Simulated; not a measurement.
Reaction (formal exchange of groups at a C–N bond): `C=C(N)Cl` + CH₄ → `C=C(C)Cl` + NH₃

Computed with an electronic-structure code on PBE0-D4/def2-TZVP structures; ΔE is electronic, products minus reactants. CCSD(T)/CBS adds triple-zeta CCSD(T) − MP2 to the extrapolated MP2 energy (def2 sets, frozen cores). This one scheme is used for every species. Functionals use def2-TZVPP. One conformer a species, not always the lowest.

`C=C(N)Cl`:

```xyz
8

C     0.430    1.127    0.147
C     0.277   -0.194    0.131
N    -0.887   -0.900   -0.080
Cl    1.613   -1.239    0.488
H     1.373    1.575    0.419
H    -0.404    1.773   -0.097
H    -0.768   -1.791   -0.534
H    -1.636   -0.351   -0.474
```

CH₄:

Z-matrix (Å, degrees):
```
C
H 1 1.090
H 1 1.090 2 109.5
H 1 1.090 2 109.5 3 -120.0
H 1 1.090 2 109.5 3 120.0
```

`C=C(C)Cl`:

Cartesian coordinates in Å:
```
C 1.254 0.304 0.556
C 0.168 -0.376 0.223
C -0.982 0.132 -0.568
Cl -0.003 -2.032 0.725
H 2.052 -0.137 1.137
H 1.355 1.336 0.241
H -1.121 -0.466 -1.472
H -1.907 0.065 0.011
H -0.816 1.172 -0.853
```

NH₃:

Cartesian coordinates in Å:
```
N 0.158 -0.179 0.150
H 0.477 0.778 0.246
H 0.175 -0.400 -0.838
H -0.811 -0.199 0.442
```

```tsv
level	ΔE (kJ/mol)	difference from CCSD(T)/CBS
revPBE-D4	-2.8	13.1
B97M-V	-5.0	10.9
r2SCANh-D4	-3.2	12.7
PBE-QIDH	-8.8	7.1
BLYP	-1.6	14.3
CAM-B3LYP	-4.0	11.9
RPA@PBE/def2-TZVPP	-13.8	2.1
SCS-MP2/def2-TZVPP	-13.9	2.0
SCS-MP2/def2-QZVPP	-15.0	0.9
MP2/CBS(def2)	-14.9	1.0
CCSD(T)/CBS	-15.9	0
```

Largest T1 diagnostic among the species: 0.011.

At CCSD(T), def2-SVP lies +11.6 kJ/mol from the extrapolated value and def2-TZVPP +1.4 kJ/mol. From BLYP to BHLYP (50 % exact exchange), in def2-TZVPP and without D4, ΔE moves by −5.0 kJ/mol. Leaving LDA and LC-ωPBE aside and taking each functional with its dispersion term where it has one, the values, not all of them listed here, spread over 6.9 kJ/mol, from PBE-QIDH to PBE-D4. LDA lies +5.6 kJ/mol from PBE without D4.

CCSD(T)/CBS has its own doubt, a few kJ/mol and more with outer-core shells, so smaller differences from it don't rank the levels.

Wall times of runs on species here (4 to 9 atoms): revPBE-D4/def2-TZVPP single point (4 runs), 0.25 to 2.2 s each; PBE0-D4/def2-TZVPP single point (4 runs), 0.25 to 2.7 s each; LC-wPBE/def2-TZVPP single point (3 runs), 0.75 to 2.4 s each; PBE0-D4/def2-TZVP relaxation (4 runs), 0.85 to 21 s each; MP2/def2-QZVPP single point (2 runs), 9 to 17 s each; PBE0-D4/def2-TZVP vibrational analysis (4 runs), 1.7 to 98 s each. They ran on 2 to 4 threads of various AMD EPYC and Arm Neoverse processors (where recorded). Some hosts were shared with other jobs. The program was a development build.
